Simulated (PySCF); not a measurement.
**BH3O (BH2(OH)): CCSDT(Q)/STO-3G**

Aim: the energy change on altering one bond length of BH3O (BH2(OH)) at CCSDT(Q)/STO-3G, from 2 runs. Input form: a Python script.

The calculation is run with PySCF 2.14.0.

8 further runs of the same task are left out: 8 set aside as unsound or not needed.

## Step 1: The structure to begin with

BH3O has 5 atoms, charge 0, and is taken as a singlet. SMILES: `[H]B([H])O`. The coordinates come from a GFN2-xTB relaxation.

Bond lengths: B1–O4 1.325 Å, B1–H2 1.172 Å, B1–H3 1.182 Å, O4–H5 0.958 Å. Angles: B1–O4–H5 117.9°, H2–B1–O4 115.8°, H3–B1–O4 122.8°, H2–B1–H3 121.4°.

## Step 2: A single-point energy at CCSDT(Q)/STO-3G

The input, calc.py:

```python
# BH2(OH)
from pyscf import gto, scf, cc

mol = gto.M(
    atom=[
    ('B', (0.270970, 0.302480, -0.108500)),
    ('H', (1.403550, 0.390040, -0.395610)),
    ('H', (-0.432910, 1.251360, -0.080700)),
    ('O', (-0.159420, -0.918700, 0.174490)),
    ('H', (-1.082200, -1.025180, 0.410320)),
],
    basis='sto-3g',
    verbose=3,
    max_memory=1860,
    charge=0,
    spin=0,
)

mf = scf.RHF(mol)
mf.conv_tol = 1e-10
mf.kernel()
if not mf.converged:
    mf = mf.newton().run(mf.mo_coeff, mf.mo_occ)

mycc = cc.CCSDT(mf, frozen=2)
mycc.kernel()
e_bracket, e_q = mycc.ccsdt_q()
etot = mycc.e_tot + e_q
print('Final energy', etot)
```

Command:

```
$ OMP_NUM_THREADS=1 python calc.py
```

The log of the run:

```text
converged SCF energy = -99.9843806969804
_make_eris_incore_RCCSDT

WARN: A large `blksize` is being used, which may cause large memory consumption
      for storing contraction intermediates. If memory is sufficient, consider using
      `pyscf.cc.rccsdt_highm.RCCSDT` instead.

WARN: A large `blksize_oovv` is being used, which may cause large memory consumption
      for storing contraction intermediates. If memory is sufficient, consider using
      `pyscf.cc.rccsdt_highm.RCCSDT` instead.

WARN: A large `blksize_oooo` is being used, which may cause large memory consumption
      for storing contraction intermediates. If memory is sufficient, consider using
      `pyscf.cc.rccsdt_highm.RCCSDT` instead.

RCCSDT converged
E(RCCSDT) = -100.0926764280731   E_corr = -0.1082957310926946
E_corr(same-spin) = -0.0124124529971199
E_corr(oppo-spin) = -0.0958832780955747
_make_eris_incore_RCCSDT
Final energy -100.09247511442787
```

Run time: 0.88 s. Hardware: 1 thread of Arm Neoverse V2, shared host; peak memory 0.1 GiB.

## Step 3: The distorted shape at the same level

The input, run.py:

```python
from pyscf import gto, cc

mol = gto.M(
    atom='''
B      0.357035     0.546678    -0.165089
H      1.489615     0.634238    -0.452199
H     -0.346845     1.495558    -0.137289
O     -0.159420    -0.918700     0.174490
H     -1.082200    -1.025180     0.410320
''',
    basis='sto-3g',
    verbose=4,
    max_memory=1860,
)

hf = mol.RHF()
hf.conv_tol = 1e-10
hf.kernel()
if not hf.converged:
    hf = hf.newton().run(hf.mo_coeff, hf.mo_occ)

mycc = cc.CCSDT(hf, frozen=2)
mycc.kernel()
e_bracket, e_q = mycc.ccsdt_q()
energy = mycc.e_tot + e_q
print('E(%s) = %.9f' % ('CCSDT(Q)', energy))
```

Command:

```
$ OMP_NUM_THREADS=1 python run.py
```

The log of the run:

```text
PySCF version 2.14.0

[INPUT] num. atoms = 5
[INPUT] num. electrons = 16
[INPUT] charge = 0
[INPUT] spin (= nelec alpha-beta = 2S) = 0
[INPUT] symmetry False subgroup None
[INPUT] Mole.unit = angstrom
[INPUT] Symbol           X                Y                Z      unit          X                Y                Z       unit  Magmom
[INPUT]  1 B      0.357035000000   0.546678000000  -0.165089000000 AA    0.674698366884   1.033071698325  -0.311972996178 Bohr   0.0
[INPUT]  2 H      1.489615000000   0.634238000000  -0.452199000000 AA    2.814964381044   1.198536117792  -0.854532263802 Bohr   0.0
[INPUT]  3 H     -0.346845000000   1.495558000000  -0.137289000000 AA   -0.655442057675   2.826195023402  -0.259438609915 Bohr   0.0
[INPUT]  4 O     -0.159420000000  -0.918700000000   0.174490000000 AA   -0.301260138778  -1.736091390638   0.329738311475 Bohr   0.0
[INPUT]  5 H     -1.082200000000  -1.025180000000   0.410320000000 AA   -2.045061612004  -1.937309428382   0.775392423432 Bohr   0.0

nuclear repulsion = 27.5789474546117
number of shells = 9
number of NR pGTOs = 39
number of NR cGTOs = 13
basis = sto-3g
ecp = {}

[... 37 lines left out ...]
converged SCF energy = -99.9334720856939
[... 16 lines left out ...]
WARN: A large `blksize` is being used, which may cause large memory consumption
[... 3 lines left out ...]
WARN: A large `blksize_oovv` is being used, which may cause large memory consumption
[... 3 lines left out ...]
WARN: A large `blksize_oooo` is being used, which may cause large memory consumption
[... 13 lines left out ...]
Init t2, MP2 energy = -100.017338209234  E_corr(MP2) -0.083866123540
[... 16 lines left out ...]
RCCSDT converged
[... 5 lines left out ...]
E(CCSDT(Q)) = -100.049826886
```

Wall time 1 s (1 thread of Arm Neoverse V2, shared host); peak memory 0.12 GiB.

## Step 4: What came out

At CCSDT(Q)/STO-3G, 2 core orbitals frozen:

| quantity | value |
| --- | --- |
| first shape: total energy | -100.09248 Eh |
| first shape: dipole moment (Hartree–Fock density) | 1.64 D |
| first shape: HOMO energy (Hartree–Fock orbitals) | -10.63 eV |
| first shape: LUMO energy (Hartree–Fock orbitals) | 8.52 eV |
| first shape: HOMO–LUMO gap (Hartree–Fock orbitals) | 19.15 eV |
| first shape: correlation energy (2 core orbitals frozen) | -108.1 mEh |
| first shape: T1 diagnostic | 0.020 |
| distorted shape: total energy | -100.04983 Eh |
| distorted shape: dipole moment (Hartree–Fock density) | 1.33 D |
| distorted shape: HOMO energy (Hartree–Fock orbitals) | -10.27 eV |
| distorted shape: LUMO energy (Hartree–Fock orbitals) | 6.98 eV |
| distorted shape: HOMO–LUMO gap (Hartree–Fock orbitals) | 17.25 eV |
| distorted shape: correlation energy (2 core orbitals frozen) | -116.4 mEh |
| distorted shape: T1 diagnostic | 0.034 |
| energy change with the B1–O4 bond stretched from 1.325 to 1.590 Å | 1.161 eV |

In words: With the B1–O4 bond stretched from 1.325 to 1.590 Å the energy rises by 1.16 eV (27 kcal/mol). The first shape isn't relaxed at this level, so the change isn't measured from a minimum. The minimal basis adds a large error of its own. The T1 diagnostic (distorted shape) of 0.034 is above the customary mark for such species, so a single reference may not serve. Mulliken charges (distorted shape) of the mean-field density run from -0.35 on O4 to +0.29 on B1; they depend strongly on the basis.
